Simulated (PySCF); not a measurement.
How exact exchange moves a shielding

Molecule: SMILES C/C(F)=C\F, C₃H₄F₂.

Geometry:
| atom | x (Å) | y (Å) | z (Å) |
| --- | --- | --- | --- |
| C1 | -1.142 | -0.016 | 0.058 |
| C2 | 0.264 | 0.448 | 0.051 |
| F3 | 0.425 | 1.764 | 0.234 |
| C4 | 1.356 | -0.297 | -0.119 |
| F5 | 1.266 | -1.614 | -0.306 |
| H6 | -1.625 | 0.230 | 1.017 |
| H7 | -1.184 | -1.101 | -0.095 |
| H8 | -1.715 | 0.483 | -0.740 |
| H9 | 2.371 | 0.104 | -0.119 |

GIAO shieldings (ppm, equivalent atoms averaged) in PySCF on the PBE0-D3(BJ)/def2-SVP geometry, basis pcSseg-2, gas phase, non-relativistic:

| functional | exact exchange (%) | σ(C1) | σ(F3) | σ(F5) |
| --- | --- | --- | --- | --- |
| BLYP | 0 | 161.6 | 315.0 | 342.5 |
| BP86 | 0 | 165.6 | 315.9 | 344.0 |
| PBE | 0 | 166.1 | 314.0 | 342.2 |
| B3LYP | 20 | 165.9 | 331.5 | 360.2 |
| mPW1PW91 | 25 | 170.0 | 334.8 | 363.6 |
| BHandHLYP | 50 | 171.2 | 353.2 | 382.6 |
| HF | 100 | 178.7 | 383.0 | 412.1 |

Q: Fit each shielding as a line in the percentage of exact exchange.

A: σ(C1) = 164.5 + 0.14 x (rms 1.6 ppm); σ(F3) = 316.2 + 0.69 x (rms 1.8 ppm); σ(F5) = 344.3 + 0.70 x (rms 2.1 ppm). The functionals also differ in their semilocal parts, which the line can't hold; Hartree–Fock has no correlation at all.

Q: What does the line predict for PBE0 (25 %), and what does the run give?

A: σ(C1): 168.0 predicted, 170.8 computed; σ(F3): 333.4 predicted, 334.4 computed; σ(F5): 361.8 predicted, 363.6 computed ppm.

Run times: 8 timed runs behind this (inputs of 9 atoms) took 11 to 39 s of wall time each (median 23 s), on one thread of Arm Neoverse N1 or Arm Neoverse V1 (where recorded). For example: HF/pcSseg-2 NMR shielding, 11 s; PBE0/pcSseg-2 NMR shielding, 19 s; BLYP/pcSseg-2 NMR shielding, 39 s; PBE/pcSseg-2 NMR shielding, 39 s. The times give a sense of scale, and aren't a controlled comparison. Some hosts were shared, so the times are rough.
